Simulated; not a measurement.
## hcp Ti

Calculation: PBE (PAW).

Settings: plane-wave cutoff 500 eV, 18×12×1 k mesh (along the axes of the cell as run), Fermi–Dirac smearing 0.1 eV, scalar-relativistic PAW data made under PBE.

Cell: relaxed at this level.

| Item | Result |
|---|---|
| surface energy of the (10-10) face | 2.26 J/m² |
| work function of the (10-10) face | 3.39 eV |

The slab of 10 atoms is relaxed and unreconstructed.

Static lattice: no zero-point or thermal effects.

The result took roughly 20 core-minutes.

The program is a first-principles code.
